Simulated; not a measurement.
in.yaml

```yaml
crystal:
  periodic: [false, false, false]
  atoms:
    - {symbol: Si, position_ang: [0.000000, 0.000000, 0.000000]}
    - {symbol: Se, position_ang: [0.000000, 0.000000, 2.311900]}
basis:
  gaussian: {orbitals: STO-3G}
total_charge: 1
magnetization: {spin_polarized: false, initial_magnetization: 3}
correlation: {method: ccsd_t, electrons: valence}
output: {forces: true}
```

```sh
$ dft run in.yaml --threads 1 --pin off --events-out ev --progress --plain --max-ram 2393MiB
```

The program prints:

```
267 factors; integrals over basis functions are off by at most 8.3e-6 eV
mean field evaluation 1: about -72350.6349 eV, gradient 7.9e0 eV
mean field evaluation 2: about -72350.6421 eV, gradient 7.9e0 eV
mean field evaluation 4: about -72351.4181 eV, gradient 8.0e-1 eV
mean field evaluation 8: about -72351.4305 eV, gradient 9.5e-3 eV
mean field evaluation 16: about -72351.6303 eV, gradient 2.0e-1 eV
mean field evaluation 32: about -72351.4305 eV, gradient 2.8e-4 eV
mean field evaluation 64: about -72352.0341 eV, gradient 1.7e-6 eV
mean field evaluation 96: about -72351.6313 eV, gradient 5.8e-3 eV
mean field evaluation 128: about -72351.6303 eV, gradient 2.2e-1 eV
mean field evaluation 160: about -72351.5357 eV, gradient 3.0e0 eV
mean field evaluation 192: about -72352.0343 eV, gradient 3.3e-3 eV
mean field evaluation 224: about -72347.8190 eV, gradient 6.1e-1 eV
mean field evaluation 256: about -72351.6308 eV, gradient 4.2e-2 eV
mean field -72352.03412175 eV, -2658.8882120042 hartree, gradient 2.4e-6 eV, S^2 3.750000; 14 other end points of the search recorded, 0 dependent functions left out
mean field evaluation 288: about -72351.6984 eV, gradient 7.0e-1 eV
mean field evaluation 320: about -72351.9513 eV, gradient 6.8e-1 eV
mean field evaluation 352: about -72351.6991 eV, gradient 6.9e-1 eV
determinant -72352.03412175 eV, -2658.8882120042 hartree, with singles and doubles -72352.89371128 eV, -2658.9198013367 hartree
determinant -72351.63088558 eV, -2658.8733933484 hartree, with singles and doubles -72352.79674094 eV, -2658.9162377426 hartree
determinant -72351.43048526 eV, -2658.8660287724 hartree, with singles and doubles -72352.51364998 eV, -2658.9058343418 hartree
determinant -72352.03412175 eV, -2658.8882120042 hartree, with singles and doubles -72352.89370220 eV, -2658.9198010031 hartree
determinant -72351.63088558 eV, -2658.8733933484 hartree, with singles and doubles -72352.82422364 eV, -2658.9172477132 hartree
determinant -72351.43048526 eV, -2658.8660287724 hartree, with singles and doubles -72352.51958020 eV, -2658.9060522733 hartree
14 core orbitals not correlated: weight in the atoms' cores, before any rotation towards them, 1.000 or more for the frozen orbitals, at most 0.000 for the correlated occupied ones
reference -72352.03412175 eV, -2658.8882120042 hartree; 11, 8 occupied and 2, 5 virtual orbitals, 267 factors
second order -0.49214155 eV of doubles, -0.02254722 eV of singles
cycle   1  -0.85957919 eV  change    1.3e-6 eV  update   1.8e-6
cycle   2  -0.85957821 eV  change    9.7e-7 eV  update   1.2e-6
cycle   3  -0.85957818 eV  change    3.1e-8 eV  update   5.2e-7
cycle   4  -0.85957866 eV  change   -4.8e-7 eV  update   1.9e-7
perturbative correction -0.00380349 eV, -0.0001397756 hartree
the calculation of the forces begins
Total energy: -72352.89750390 eV, -2658.9199407129 hartree
Atom 0 at     0.000000     0.000000     0.000000 Å, force    -0.000000    -0.000000    -4.356518 eV/Å
Atom 1 at     0.000000     0.000000     2.311900 Å, force     0.000000     0.000000     4.356518 eV/Å
Dipole moment:     0.000000     0.000000    -0.524259 e Å
```

Forces (eV/Å):
```
Si   0.000  0.000 -4.357
Se   0.000  0.000  4.357
```

Ran on 1 thread of Arm Neoverse V1, shared host: 2.6 s wall, 0.28 GiB peak host memory.
